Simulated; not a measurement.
Isolated molecules relaxed with PBE0-D4/def2-TZVP; ΔE leaves out vibrations. CCSD(T)/CBS is the MP2 limit (def2-TZVPP, def2-QZVPP) plus CCSD(T) − MP2 in def2-TZVPP, frozen cores. This one scheme is used for every species. Functionals use def2-TZVPP.

Consider the substitution at a C–Cl bond: `Clc1cccs1` + H–F → `Fc1cccs1` + HCl.

`Clc1cccs1`:

Z-matrix (Å, degrees):
```
C
C 1 1.362
S 1 1.714 2 112.2
Cl 1 1.705 2 127.1 3 -180.0
C 2 1.417 1 111.7 3 0.0
H 2 1.081 1 123.2 3 -180.0
C 3 1.708 1 91.5 2 0.0
H 5 1.082 2 123.7 1 180.0
H 7 1.079 3 120.0 1 -180.0
```

H–F:

Cartesian coordinates in Å:
```
F 0.192 0.057 -0.414
H -0.192 -0.057 0.414
```

`Fc1cccs1`:

Cartesian coordinates in Å:
```
F 0.483 1.180 -2.288
C 0.285 0.667 -1.083
C -0.309 -0.516 -0.792
C -0.342 -0.729 0.612
C 0.219 0.286 1.323
S 0.805 1.533 0.303
H -0.696 -1.191 -1.542
H -0.769 -1.609 1.074
H 0.324 0.379 2.392
```

HCl:

Z-matrix (Å, degrees):
```
Cl
H 1 1.279
```

| level | ΔE (kJ/mol) |
| --- | --- |
| PBE-D4 | 25.9 |
| ωB97X-V | 19.2 |
| B2PLYP | 25.6 |
| r2SCANh | 21.0 |
| HF/def2-SVP | -5.9 |
| CCSD/def2-SVP | 8.4 |
| CCSD(T)/def2-SVP | 10.4 |
| MP2/CBS(def2) | 52.7 |

Task: What does CCSD(T)/CBS give? (Estimate.)

Result: The calculation gave: +35.6 kJ/mol. The listed levels differ from it by -9.7, -16.4, -10.0, -14.6, -41.5, -27.2, -25.2, 17.1 kJ/mol.

Largest T1 diagnostic among the species: 0.013.

Leaving LDA and LC-ωPBE aside and taking each functional with its dispersion term where it has one, the values, not all of them listed here, spread over 16.0 kJ/mol, from B97M-V to PBE-QIDH. The D4 term adds +7.7 kJ/mol with B3LYP and +4.1 kJ/mol with PBE0; it sums over pairs of atoms, weighted by their polarisabilities, and B3LYP, whose exchange is more repulsive, gets the larger term. At CCSD(T), def2-SVP lies −25.2 kJ/mol from the extrapolated value and def2-TZVPP −6.7 kJ/mol.

B3LYP here is the variant with VWN-RPA as its local correlation; programs differ in this.

CCSD(T)/CBS has its own doubt, a few kJ/mol and more with outer-core shells, so smaller differences from it don't rank the levels.

Wall times of runs on species here (2 to 9 atoms): CCSD(T)/def2-QZVPP single point (2 runs), 0.75 to 0.95 s each on 2 threads; CCSD(T)/def2-TZVPP single point (4 runs), 0.25 s to 2.3 min each on 2 to 4 threads, plus one NVIDIA H100 GPU for one of the runs; B97M-V/def2-TZVPP single point (4 runs), 0.45 to 12 s each on 2 to 4 threads; PBE0-D4/def2-TZVP vibrational analysis (4 runs), 1.2 s to 2.4 min each on 2 to 4 threads, plus one NVIDIA H100 GPU for one of the runs. The processor was Arm Neoverse V1 (where recorded). Some hosts and some GPUs were shared, and the program was a development build.
